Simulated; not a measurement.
Input file:

```yaml
crystal:
  periodic: [false, false, false]
  atoms:
    - {symbol: Ge, position_ang: [0.000000, -0.039686, 1.017522]}
    - {symbol: Na, position_ang: [0.000000, 0.023120, -3.253546]}
    - {symbol: H, position_ang: [0.000000, 2.332770, 0.878492]}
basis:
  gaussian: {orbitals: cc-pVDZ}
magnetization: {spin_polarized: true, initial_magnetization: 0}
hamiltonian: {xc: {name: PBE}}
output: {orbitals: {seedname: orbitals}}
```

```sh
$ dft run in.yaml --threads 1 --pin off --events-out ev --progress --plain --max-ram 2393MiB
```

Output:

```
538 factors; integrals over basis functions are off by at most 1.3e-3 eV
mean field evaluation 1: about -60932.4224 eV, gradient 9.5e0 eV
mean field evaluation 2: about -60920.4362 eV, gradient 2.3e1 eV
mean field evaluation 4: about -60928.0585 eV, gradient 1.4e1 eV
mean field evaluation 8: about -60934.5482 eV, gradient 5.1e-3 eV
mean field evaluation 16: about -60934.5621 eV, gradient 2.3e-1 eV
mean field evaluation 32: about -60934.5658 eV, gradient 7.7e-2 eV
mean field evaluation 64: about -60933.4622 eV, gradient 3.9e0 eV
mean field evaluation 96: about -60933.8299 eV, gradient 2.2e-2 eV
mean field evaluation 128: about -60934.5534 eV, gradient 4.7e-1 eV
mean field evaluation 160: about -60933.8587 eV, gradient 2.8e-1 eV
mean field evaluation 192: about -60930.3626 eV, gradient 8.5e0 eV
mean field evaluation 224: about -60934.6383 eV, gradient 6.7e-1 eV
mean field -60934.71404867 eV, -2239.3094382558 hartree, gradient 3.9e-6 eV, S^2 0.676459; 19 other end points of the search recorded, 0 dependent functions left out
reference -60934.71410005 eV, -2239.3094401443 hartree; 22, 22 occupied and 28, 28 virtual orbitals, 538 factors
Total energy: -60934.71410005 eV, -2239.3094401443 hartree
```

Ran on 1 thread of Arm Neoverse V1, shared host: 30 s wall, 0.12 GiB peak host memory.
